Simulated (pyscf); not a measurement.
# Routes from H₂N–GaH₂ + silanol (HO–SiH₃)

Candidate steps break at most two bonds and form at most two. Each was searched with GFN2-xTB (tblite) first. Structures and frequencies: ωB97X-D3(BJ)/def2-SVP in PySCF. Energies: ωB97M-D3(BJ)/def2-TZVP, eV, from the separated reactants, singlet surface; ΔG‡ with ideal gas, 1 atm, RRHO with modes under 100 cm⁻¹ raised to 100, one conformer, R ln 2 for chiral ones without a mode under 150 cm⁻¹.

```
products                             type    ΔE‡     ΔE  ΔG‡ 298 K  ΔG‡ 900 K  ν‡ (cm⁻¹)
-------------------  --------------------  -----  -----  ---------  ---------  ---------
NH₃ + H₃Si–O–GaH₂    four-centre exchange  -0.45  -0.34          –          –       488i
H₂N–GaH–O–SiH₃ + H₂  four-centre exchange   0.62  -0.58       1.01       1.93      1343i
```

A dash marks a saddle under its separated products in energy, for which no ΔG‡ is listed; it doesn't mean that the step has no free-energy barrier. Row 1: On the reactant side the descent ends in an adduct with a Ga–O contact, 0.60 eV under the separated species and 0.06 eV under the saddle at ωB97X-D3(BJ)/def2-TZVP. On the product side the descent ends in an adduct with a Ga–N contact (not fully relaxed), 1.13 eV under the separated species and 0.98 eV under the saddle at ωB97X-D3(BJ)/def2-TZVP. Row 2: On the reactant side the descent ends in an adduct with a Ga–O contact, 0.44 eV under the separated species and 0.95 eV under the saddle at ωB97X-D3(BJ)/def2-TZVP. 

Plain bond fissions and candidates not yet searched are not listed, and one of them may be faster. Each barrier is that of the saddle found; lower ones may exist. Elements up to Kr have no core potential and no relativistic terms here.
